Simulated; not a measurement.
# C2H3FN2: molecular dynamics, part 2 of 2

Aim: follow the molecule's vibrations and see whether its bonds hold. The start is relaxed first. Runs: 40 steps of 3 fs at constant energy, with velocities drawn for 1000 K; 71 steps of 0.5 fs at constant energy, with velocities drawn for 300 K; 40 steps of 3 fs under a Langevin thermostat at 2000 K. SMILES of the start: C=NC(=N)F.

UKS B3LYP/STO-3G. Earlier steps stand in the parts before.

### Step 7. Frames and traces

The trajectory, every 3 steps (energies from step 0):

```csv
time (fs),T (K),potential energy change (meV/atom),total energy change (meV/atom)
0.0,300,0.0,0.00
1.5,235,6.4,0.12
3.0,170,12.8,0.19
4.5,187,11.0,0.07
6.0,154,14.2,0.06
7.5,74,22.2,0.23
9.0,121,17.4,0.09
10.5,162,13.4,0.04
12.0,123,17.3,0.17
13.5,141,15.6,0.15
15.0,195,10.2,0.03
16.5,154,14.3,0.11
18.0,116,18.1,0.19
19.5,156,14.0,0.05
21.0,140,15.6,0.11
22.5,112,18.4,0.19
24.0,164,13.3,0.11
25.5,206,9.1,0.05
27.0,176,12.2,0.15
28.5,182,11.6,0.12
30.0,194,10.4,0.06
31.5,141,15.5,0.14
33.0,108,18.7,0.16
34.5,131,16.5,0.10
35.5,140,15.6,0.09
```

time (fs), T (K) and a bar:
```
      0.0        300 ##############################
      1.5        235 #####################
      3.0        170 #############
      4.5        187 ###############
      6.0        154 ###########
      7.5         74 
      9.5        147 ##########
     11.0        152 ##########
     12.5        118 ######
     14.0        163 ############
     15.5        193 ################
     17.0        131 ########
     18.5        127 #######
     20.0        160 ###########
     21.5        125 #######
     23.0        122 ######
     24.5        187 ###############
     26.0        200 #################
     28.0        173 #############
     29.5        197 ################
     31.0        162 ############
     32.5        112 #####
     34.0        122 ######
     35.5        140 #########
```

### Step 8. Positions and forces

Extended XYZ, with forces in eV/Å:

```xyz
8
time_fs=4.5 T=187 dE=0.0880
C    -0.452    1.372    0.038   -1.175    0.710    0.434
N    -0.657    0.105    0.332    0.688   -0.255   -0.199
C     0.477   -0.804   -0.135   -0.915    0.312    0.119
N     0.494   -2.097    0.102   -0.249   -0.429    0.008
F     1.451   -0.203   -0.854    0.712    0.166   -0.241
H    -1.284    2.032    0.419    0.842   -0.050   -0.512
H     0.387    1.852   -0.532   -0.280   -0.454    0.329
H    -0.453   -2.262    0.599    0.378    0.000    0.063
8
time_fs=9.0 T=121 dE=0.1394
C    -0.456    1.381    0.051   -0.621   -1.167    0.348
N    -0.648    0.101    0.310    0.475   -0.037   -0.003
C     0.484   -0.807   -0.131   -0.850    0.284   -0.131
N     0.490   -2.102    0.117    0.296   -0.049   -0.399
F     1.447   -0.202   -0.860    0.855    0.069   -0.191
H    -1.260    1.988    0.433   -0.734    1.112    0.193
H     0.341    1.895   -0.489    0.752   -0.037   -0.292
H    -0.467   -2.242    0.567   -0.174   -0.175    0.476
8
time_fs=13.5 T=141 dE=0.1244
C    -0.471    1.381    0.069   -0.493    1.358    0.021
N    -0.633    0.097    0.288   -0.581    0.157    0.549
C     0.478   -0.805   -0.130   -0.133    0.053   -0.479
N     0.487   -2.108    0.126   -0.450    0.255   -0.037
F     1.452   -0.200   -0.868    0.492   -0.272    0.062
H    -1.296    2.085    0.447    1.011   -0.942   -0.558
H     0.383    1.901   -0.467   -0.484   -0.644    0.464
H    -0.482   -2.248    0.607    0.639    0.035   -0.022
8
time_fs=18.0 T=116 dE=0.1444
C    -0.491    1.391    0.086    1.526   -1.922   -0.582
N    -0.626    0.095    0.274   -1.574    0.465    0.928
C     0.470   -0.803   -0.136    0.486   -0.123   -0.533
N     0.481   -2.110    0.134    0.739    0.867   -0.590
F     1.462   -0.201   -0.875    0.035   -0.538    0.227
H    -1.234    2.088    0.396   -1.463    0.826    0.574
H     0.388    1.820   -0.391    0.736    0.459   -0.360
H    -0.425   -2.255    0.668   -0.485   -0.032    0.337
8
time_fs=22.0 T=114 dE=0.1457
C    -0.493    1.386    0.096    0.522    0.943   -0.241
N    -0.637    0.097    0.272   -1.472   -0.132    0.742
C     0.469   -0.802   -0.148    0.231    0.032   -0.082
N     0.482   -2.102    0.135   -0.198    0.355    0.260
F     1.472   -0.206   -0.879   -0.164   -0.510    0.160
H    -1.309    2.136    0.399    1.038   -1.223   -0.379
H     0.457    1.792   -0.351   -0.577    0.221    0.188
H    -0.412   -2.260    0.753    0.620    0.315   -0.648
8
time_fs=26.5 T=188 dE=0.0878
C    -0.483    1.386    0.102    1.353   -1.141   -0.372
N    -0.667    0.099    0.278   -0.366   -0.347    0.060
C     0.470   -0.800   -0.162   -0.154    0.253    0.399
N     0.484   -2.089    0.137    1.250    0.342   -0.615
F     1.481   -0.217   -0.883   -0.265   -0.278    0.020
H    -1.286    2.048    0.365   -0.908    0.949    0.358
H     0.461    1.807   -0.288    0.006    0.297   -0.151
H    -0.345   -2.223    0.772   -0.917   -0.075    0.301
8
time_fs=31.0 T=162 dE=0.1077
C    -0.461    1.377    0.105   -1.510    0.774    0.546
N    -0.703    0.096    0.285    0.986   -0.211   -0.655
C     0.469   -0.795   -0.171   -0.461    0.477    0.599
N     0.498   -2.072    0.135   -0.354   -0.557    0.702
F     1.487   -0.230   -0.886   -0.262    0.087   -0.091
H    -1.334    2.050    0.365    0.972   -0.316   -0.179
H     0.463    1.873   -0.249    0.100   -0.227   -0.178
H    -0.373   -2.187    0.791    0.530   -0.028   -0.744
8
time_fs=35.5 T=140 dE=0.1251
C    -0.455    1.374    0.114   -0.090    0.231    0.010
N    -0.725    0.090    0.284    1.423    0.282   -0.871
C     0.462   -0.782   -0.170   -0.113   -0.051    0.395
N     0.511   -2.061    0.139    0.527   -0.107   -0.225
F     1.491   -0.243   -0.890   -0.364    0.380    0.008
H    -1.278    2.050    0.357   -0.319    0.496    0.246
H     0.478    1.894   -0.243   -0.349   -0.788    0.041
H    -0.365   -2.168    0.720   -0.716   -0.442    0.396
```

Reading of run 2. The temperature starts at 300 K and averages 153 K in the second half, where it ranges from 108 to 206 K. About half is expected from a start at a minimum: kinetic energy passes into potential energy until both shares match. The total energy strays from its start by at most 0.23 meV/atom, 1.5 % of the mean kinetic energy, which is good for a step of 0.5 fs. The bonds all hold.

### Step 9. Run 3

40 steps of 3 fs under a Langevin thermostat at 2000 K, from the relaxed start.

input.yaml

```yaml
crystal:
  periodic: [false, false, false]
  atoms:
    - { symbol: C, position_ang: [-0.463136, 1.367624, 0.030859] }
    - { symbol: "N", position_ang: [-0.657627, 0.105672, 0.351379] }
    - { symbol: C, position_ang: [0.455979, -0.796643, -0.137553] }
    - { symbol: "N", position_ang: [0.497934, -2.096573, 0.087654] }
    - { symbol: F, position_ang: [1.461018, -0.203097, -0.850393] }
    - { symbol: H, position_ang: [-1.21965, 2.109019, 0.342891] }
    - { symbol: H, position_ang: [0.412765, 1.744274, -0.535523] }
    - { symbol: H, position_ang: [-0.394982, -2.287376, 0.654786] }
magnetization:
  spin_polarized: true
basis:
  gaussian: { orbitals: STO-3G }
hamiltonian:
  xc: b3lyp
md:
  timestep: 3.0
  n_steps: 40
  ensemble: nvt_langevin
  temperature: 2000.0
  initial_velocities: maxwell_boltzmann
  seed: 423120
  friction: 0.01
```

The run is started by

```bash
$ dft run input.yaml --threads 1 --pin off --max-ram 2048MiB --backend cpu --events-out ev --progress --plain --runs-dir out
```

The program printed (excerpt; [...] marks lines left out):

```text
Warning: RAYON_NUM_THREADS=1 ignored (pool sized by the plan → 1); use --threads N
[...]
Functional definition: B3LYP
[...]
431 factors; integrals over basis functions are off by at most 1.2e-5 eV
[...]
mean field -7712.69247543 eV, -283.4362206212 hartree, gradient 3.5e-6 eV, S^2 0.000000; 0 other end points of the search recorded, 0 dependent functions left out
[...]
reference -7712.69262724 eV, -283.4362262002 hartree; 19, 19 occupied and 9, 9 virtual orbitals, 431 factors
md step     0: t =     0.00 fs  T =  1750.0 K  F+E_penalty+E_count = -7712.69247543 eV  E_kin = 1.809640 eV  (29 SCF iters)
[...]
md step    10: t =    30.00 fs  T = 602598.4 K  F+E_penalty+E_count = -7697.04954007 eV  E_kin = 623.134945 eV  (109 SCF iters)
[...]
md step    20: t =    60.00 fs  T = 386215.8 K  F+E_penalty+E_count = -7694.00280263 eV  E_kin = 399.377993 eV  (97 SCF iters)
[...]
md step    40: t =   120.00 fs  T = 110439.7 K  F+E_penalty+E_count = -7693.07623645 eV  E_kin = 114.203511 eV  (150 SCF iters)
Total energy: -7693.07658189 eV, -282.7153498300 hartree
Atom 0 at     2.170164    -0.112720    -1.159401 Å, force     1.087514     2.027809    -3.163961 eV/Å
Atom 1 at     0.726304    -1.299785     0.012013 Å, force    -0.007752     3.156622     1.148003 eV/Å
Atom 2 at     1.183192    -0.104483    -0.139706 Å, force    -2.180078    -5.848665     5.510138 eV/Å
Atom 3 at    14.323496     1.773864    -8.366216 Å, force    -0.000005     0.000000    -0.000009 eV/Å
Atom 4 at     1.011967     0.299993    -1.901906 Å, force     1.100318     0.664234    -3.494175 eV/Å
Atom 5 at   -51.163938    42.265762    39.527956 Å, force     0.000002    -0.000000     0.000003 eV/Å
Atom 6 at    18.325434     8.068735   -16.086873 Å, force     0.000001    -0.000000     0.000001 eV/Å
Atom 7 at  -204.380206   -56.793118   135.421489 Å, force    -0.000000    -0.000000    -0.000001 eV/Å
Dipole moment:    -0.052104     0.230891    -0.107545 e Å
```

Wall time 2.7 min (1 thread of Arm Neoverse V1, shared host); peak memory 0.11 GiB.

### Step 10. Frames and traces

The trajectory, every 3 steps (energies from step 0):

```csv
time (fs),T (K),potential energy change (meV/atom)
0.0,1750,0.0
9.0,2713,600.8
18.0,768983,1561.3
27.0,639675,2163.4
36.0,620867,2441.3
45.0,518857,2553.6
54.0,435107,2373.0
63.0,361648,2380.5
72.0,299718,2348.6
81.0,255233,2355.8
90.0,206005,2507.3
99.0,174611,2454.1
108.0,141436,2419.7
117.0,116098,2472.1
120.0,110440,2452.0
```

time (fs), T (K) and a bar:
```
      0.0       1750 
      6.0       1689 
      9.0       2713 
     15.0     193242 ########
     21.0     724164 ##############################
     27.0     639675 ##########################
     30.0     602598 #########################
     36.0     620867 ##########################
     42.0     551507 #######################
     48.0     491340 ####################
     51.0     464184 ###################
     57.0     404614 #################
     63.0     361648 ###############
     69.0     318807 #############
     72.0     299718 ############
     78.0     268425 ###########
     84.0     240054 ##########
     90.0     206005 ########
     93.0     195742 ########
     99.0     174611 #######
    105.0     153268 ######
    111.0     133203 #####
    114.0     123241 #####
    120.0     110440 #####
```

Bonds that form or break, judged by distance (formed within 1.15 times the sum of covalent radii and held on average over 12 fs, broken when stretched by half; pairs already stretched at the start don't count as bonds):

```csv
time (fs),bond,event
12.0,C1–H7,breaks
18.0,N4–H8,breaks
24.0,C3–N4,breaks
36.0,C1–H6,breaks
45.0,C1–F5,forms
51.0,C3–F5,breaks
114.0,C1–C3,forms
120.0,C1–N2,breaks
```

On run 3: The run blows up, reaching 768983 K, so it describes no real motion.

### Step 11. Results

This closing draws on all 2 parts.

| quantity | value |
| --- | --- |
| relaxation of the start | 7 moves, 1.042 eV lower |
| run 1: length | 40 steps of 3 fs |
| run 1: temperature, first and last step | 1000 and 661083 K |
| run 1: temperature, second half | mean 639526 K, from 162806 to 673125 K |
| run 1: potential energy, second half | +2844 meV/atom from this run's first step |
| run 1: largest change of the total energy | 67119.77 meV/atom |
| run 1: bonds formed or broken | 7 |
| run 2: length | 71 steps of 0.5 fs |
| run 2: temperature, first and last step | 300 and 140 K |
| run 2: temperature, second half | mean 153 K, from 108 to 206 K |
| run 2: potential energy, second half | +14 meV/atom from this run's first step |
| run 2: largest change of the total energy | 0.23 meV/atom |
| run 2: bonds formed or broken | 0 |
| run 3: length | 40 steps of 3 fs |
| run 3: temperature, first and last step | 1750 and 110440 K |
| run 3: temperature, second half | mean 222733 K, from 110440 to 386216 K |
| run 3: potential energy, second half | +2420 meV/atom from this run's first step |
| run 3: bonds formed or broken | 8 |

In words: Mean temperatures of the second halves: none that means anything (unstable run), 153 K, none that means anything (unstable run). Bonds changed in run 1 (an artefact of the unstable or too long step), run 3 (an artefact of the unstable or too long step). The nuclei move classically, without zero-point motion, which matters most for hydrogen. The basis is very small, so the numbers are rough.
